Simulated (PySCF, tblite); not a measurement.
# C4H8O: changes of charge, part 3 of 3

tblite 0.8.0 and PySCF 2.14.0. Atoms count from 0.

### 20 Single point (C₄H₈O+ (doublet), CCC(C)=[O+]): wB97X-D3(BJ)/aug-cc-pVDZ

Geometry: PBE0-D3(BJ)/def2-SVP.

What the job is given:

```
{"job": {"kind": "sp", "xc": "wB97X", "basis": "aug-cc-pVDZ", "d3": "d3bj", "grid": 2}, "charge": 1, "multiplicity": 2}
C     -1.889474    -0.073861     0.701891
C     -0.447229    -0.486521     0.571903
C      0.546855     0.584873     0.085451
C      1.918075     0.166448    -0.381558
O      0.217334     1.736860     0.085731
H     -2.454356    -0.948580     1.059392
H     -2.028213     0.738095     1.428423
H     -2.322570     0.224660    -0.263100
H     -0.278834    -1.330799    -0.119797
H      0.016288    -0.764252     1.541076
H      2.259684    -0.667681     0.247676
H      1.780901    -0.191755    -1.417580
H      2.613602     1.014088    -0.365972
```

The program printed:

```text
final grid: 99016 points
cycle   1  E = -232.1787071496  dE = -8.827e-03  |g| = 4.353e-01  |ddm| = 1.283e+00
cycle   2  E = -232.1256033487  dE =  5.310e-02  |g| = 5.751e-01  |ddm| = 1.256e+00
cycle   3  E = -232.2489802722  dE = -1.234e-01  |g| = 5.449e-02  |ddm| = 7.016e-01
cycle   4  E = -232.2506609275  dE = -1.681e-03  |g| = 1.455e-02  |ddm| = 1.332e-01
cycle   5  E = -232.2510691888  dE = -4.083e-04  |g| = 7.775e-03  |ddm| = 5.507e-02
cycle   6  E = -232.2512344138  dE = -1.652e-04  |g| = 4.040e-03  |ddm| = 3.952e-02
cycle   7  E = -232.2512911346  dE = -5.672e-05  |g| = 1.170e-03  |ddm| = 3.272e-02
cycle   8  E = -232.2512953126  dE = -4.178e-06  |g| = 4.360e-04  |ddm| = 8.348e-03
cycle   9  E = -232.2512957348  dE = -4.222e-07  |g| = 1.674e-04  |ddm| = 2.388e-03
cycle  10  E = -232.2512958154  dE = -8.064e-08  |g| = 8.587e-05  |ddm| = 1.066e-03
cycle  11  E = -232.2512958318  dE = -1.636e-08  |g| = 3.156e-05  |ddm| = 4.623e-04
cycle  12  E = -232.2512958342  dE = -2.417e-09  |g| = 1.804e-05  |ddm| = 1.816e-04
converged SCF energy = -232.2512958342
```

It took 20 s on 1 thread of Arm Neoverse V1, shared host; peak memory 0.71 GiB.

### 21 Single point (C4H8O): wB97X-D3(BJ)/aug-cc-pVDZ in acetonitrile

Geometry: PBE0-D3(BJ)/def2-SVP.

What the job is given:

```
{"job": {"kind": "sp", "xc": "wB97X", "basis": "aug-cc-pVDZ", "d3": "d3bj", "grid": 2, "solvent": "acetonitrile"}, "charge": 0, "multiplicity": 1}
C     -1.846548    -0.139527     0.748374
C     -0.409881    -0.546371     0.491885
C      0.478746     0.606420     0.070095
C      1.888944     0.254674    -0.339305
O      0.077808     1.745312     0.056319
H     -2.448296    -0.996667     1.083179
H     -1.898017     0.645347     1.516078
H     -2.306885     0.272378    -0.161397
H     -0.336723    -1.335842    -0.277288
H      0.048772    -0.992353     1.393687
H      2.362562    -0.419639     0.390411
H      1.868549    -0.278965    -1.303555
H      2.482041     1.170958    -0.450339
```

The program printed:

```text
final grid: 99016 points
cycle   1  E = -232.6082260516  dE = -1.282e-03  |g| = 3.815e-02  |ddm| = 4.076e-01
cycle   2  E = -232.6082337307  dE = -7.679e-06  |g| = 4.337e-02  |ddm| = 1.788e-01
cycle   3  E = -232.6085772755  dE = -3.435e-04  |g| = 4.651e-03  |ddm| = 5.537e-02
cycle   4  E = -232.6085905581  dE = -1.328e-05  |g| = 9.574e-04  |ddm| = 3.559e-02
cycle   5  E = -232.6085911062  dE = -5.481e-07  |g| = 3.321e-04  |ddm| = 5.402e-03
cycle   6  E = -232.6085911548  dE = -4.869e-08  |g| = 7.997e-05  |ddm| = 2.048e-03
cycle   7  E = -232.6085911592  dE = -4.365e-09  |g| = 2.150e-05  |ddm| = 1.132e-03
converged SCF energy = -232.6085911592
```

It took 8.4 s on 1 thread of Arm Neoverse V1, shared host; peak memory 0.71 GiB.

### 22 Single point (C₄H₈O+ (doublet), CCC(C)=[O+]): wB97X-D3(BJ)/aug-cc-pVDZ in acetonitrile

Geometry: PBE0-D3(BJ)/def2-SVP.

What the job is given:

```
{"job": {"kind": "sp", "xc": "wB97X", "basis": "aug-cc-pVDZ", "d3": "d3bj", "grid": 2, "solvent": "acetonitrile"}, "charge": 1, "multiplicity": 2}
C     -1.889474    -0.073861     0.701891
C     -0.447229    -0.486521     0.571903
C      0.546855     0.584873     0.085451
C      1.918075     0.166448    -0.381558
O      0.217334     1.736860     0.085731
H     -2.454356    -0.948580     1.059392
H     -2.028213     0.738095     1.428423
H     -2.322570     0.224660    -0.263100
H     -0.278834    -1.330799    -0.119797
H      0.016288    -0.764252     1.541076
H      2.259684    -0.667681     0.247676
H      1.780901    -0.191755    -1.417580
H      2.613602     1.014088    -0.365972
```

The program printed:

```text
final grid: 99016 points
cycle   1  E = -232.3446345065  dE = -1.033e-03  |g| = 2.169e-02  |ddm| = 2.772e-01
cycle   2  E = -232.3446312280  dE =  3.278e-06  |g| = 2.502e-02  |ddm| = 9.833e-02
cycle   3  E = -232.3448703745  dE = -2.391e-04  |g| = 2.617e-03  |ddm| = 3.660e-02
cycle   4  E = -232.3448758850  dE = -5.510e-06  |g| = 9.249e-04  |ddm| = 1.342e-02
cycle   5  E = -232.3448767283  dE = -8.433e-07  |g| = 1.653e-04  |ddm| = 4.963e-03
cycle   6  E = -232.3448767783  dE = -5.002e-08  |g| = 7.698e-05  |ddm| = 8.898e-04
cycle   7  E = -232.3448767926  dE = -1.425e-08  |g| = 3.740e-05  |ddm| = 4.295e-04
cycle   8  E = -232.3448767973  dE = -4.773e-09  |g| = 1.483e-05  |ddm| = 2.467e-04
converged SCF energy = -232.3448767973
```

Wall time 14 s (1 thread of Arm Neoverse V1, shared host); peak memory 0.71 GiB.

### 23 Changes of charge: wB97X-D3(BJ)/aug-cc-pVDZ

This step combines the energies above: geometries from PBE0-D3(BJ)/def2-SVP, zero-point and thermal terms from PBE0-D3(BJ)/def2-SVP.

What the job is given:

```
{"job": {"kind": "rx", "dirs": [1], "geom": {"xc": "PBE0", "basis": "def2-SVP", "d3": "d3bj", "grid": 1}, "hess": 1, "level": {"xc": "wB97X", "basis": "aug-cc-pVDZ", "d3": "d3bj", "solvents": ["acetonitrile"]}}, "charge": 0, "multiplicity": 1}
C     -1.846548    -0.139527     0.748374
C     -0.409881    -0.546371     0.491885
C      0.478746     0.606420     0.070095
C      1.888944     0.254674    -0.339305
O      0.077808     1.745312     0.056319
H     -2.448296    -0.996667     1.083179
H     -1.898017     0.645347     1.516078
H     -2.306885     0.272378    -0.161397
H     -0.336723    -1.335842    -0.277288
H      0.048772    -0.992353     1.393687
H      2.362562    -0.419639     0.390411
H      1.868549    -0.278965    -1.303555
H      2.482041     1.170958    -0.450339
```

Output (the driver's rows laid out field by field):

```text
ionisation and electron attachment, wB97X-D3(BJ)/aug-cc-pVDZ // PBE0-D3(BJ)/def2-SVP

row 1
  change                  oxidation
  charge                  1
  multiplicity            2
  vertical_ev             9.5843
  vertical_s2             0.757
  formula                 C4H8O
  smiles                  CCC(C)=[O+]
  kept                    yes
  pieces                  1
  point_group             C1
  adiabatic_electronic_ev 9.4884
  adiabatic_ev            9.4215
  free_energy_ev          9.403
  s2                      0.757
  bonds_moved             1 2 1.515 1.54; 2 4 1.207 1.198; 0 1 1.515 1.506
  spin_on                 4 O 0.762; 1 C 0.155; 3 C 0.127
  charge_moved            4 O 0.438
  vertical_back_ev        9.3671
  relaxation_parent_ev    0.1213
  relaxation_ion_ev       0.0959
  reorganisation_ev       0.2172
  solution                solvent acetonitrile, absolute_potential_v 7.0906, solvation_parent_kj -22.59, solvation_ion_kj -245.7
```

Run time: 78 s. Hardware: 1 thread of Arm Neoverse V1, shared host; peak memory 0.71 GiB.

Energy taken up on oxidation, or given off on reduction (eV; adiabatic with zero-point energy):

```
                    change      product  vertical  adiabatic  free energy  reorganisation  ⟨S²⟩
oxidation (multiplicity 2)  CCC(C)=[O+]      9.58       9.42         9.40            0.22  0.76
```

On oxidation to multiplicity 2 charge changes most on O4 (+0.44 e); the spin sits on O4 (0.76), C1 (0.15), C3 (0.13); the bond C1–C2 goes from 1.515 to 1.540 Å; the absolute potential is 7.09 V in acetonitrile.

### 24 What came out

What follows sums up all 3 parts.

| quantity | value |
| --- | --- |
| strongest single infrared mode (GFN2-xTB) | 1781 cm⁻¹, 313 km/mol |
| zero-point energy (GFN2-xTB) | 69.3 kcal/mol |
| point group | C1 |
| rotational constants (main isotopes) | 9.60, 3.62, 2.77 GHz |
| surface potential, least and greatest | -1.76 V and 1.07 V |
| ionisation energy (wB97X-D3(BJ)/ma-def2-TZVP) | vertical 9.60 eV, adiabatic 9.44 eV |
| ionisation energy (wB97X-D3(BJ)/aug-cc-pVDZ) | vertical 9.58 eV, adiabatic 9.42 eV |

In words: No mode is imaginary among the 33: a minimum at this level. The strongest single mode, at 1781 cm⁻¹, moves mainly C2 and O4. GFN2-xTB is a fitted tight-binding method: band positions and strengths are rough. Its intensities can rank the bands wrongly. Relaxing lowered the energy by 0.036 eV in 3 steps; the close pair that moved most is C3–H10, from 1.087 to 1.101 Å (PBE0/def2-SVP). At wB97X-D3(BJ)/ma-def2-TZVP, relaxation with the zero-point term after oxidation moves the energy taken up from 9.60 eV (vertical) to 9.44 eV (adiabatic, with zero-point energy).
